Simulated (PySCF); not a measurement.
A species of formula C2H3O2 (doublet) has this rotational fingerprint, computed with PBE0-D3(BJ)/def2-SVP geometry optimisation, gas phase in PySCF 2.14.0:

* Rotational constants: A = 21599, B = 6186, C = 4993 MHz
* Dipole components: |μa| = 0.93 D, |μb| = 0.78 D, |μc| = 0.97 D
* Inertial defect: -3.88 u·Å²
* κ: -0.86

Question: Which structure is it? (One computed conformer of each.)
A. `[CH3:1][O:2][C:3]=[O:4]` (doublet state) with C1–O2–C3–O4 0°
B. `[O:1]=[CH:2][CH:3][OH:4]` (doublet state) with O1–C2–C3–O4 0°, C2–C3–O4–H 0°
C. `[O:1]=[C:2][CH2:3][OH:4]` (doublet state) with O1–C2–C3–O4 -14°, C2–C3–O4–H 44° (Cc-HOCH2CO radical)

Answer: C. It is O=[C]CO, an asymmetric top. The candidates at the same level (rigid rotor, commonest isotopes):

```tsv
SMILES	A (MHz)	B (MHz)	C (MHz)	μa (D)	μb (D)	μc (D)	Δ (u·Å²)	point group	rotor
CO[C]=O	23486	6787	5449	2.54	0.80	0.00	-3.24	near Cs	asymmetric top
O=C[CH]O	21274	7182	5369	1.07	1.73	0.00	0.00	Cs	asymmetric top
O=[C]CO	21599	6186	4993	0.93	0.78	0.97	-3.88	–	asymmetric top
```

`CO[C]=O` has B 10 % too high; `O=C[CH]O` has B 16 % too high. No structure here is proved a minimum.

Time and hardware: 3 timed runs behind this (PBE0-D3(BJ)/def2-SVP geometry optimisation; inputs of 7 atoms) took 7.5 to 17 s of wall time each, on one thread of Arm Neoverse V2 or Intel Xeon Platinum 8259CL (where recorded). Some hosts were shared with other jobs.
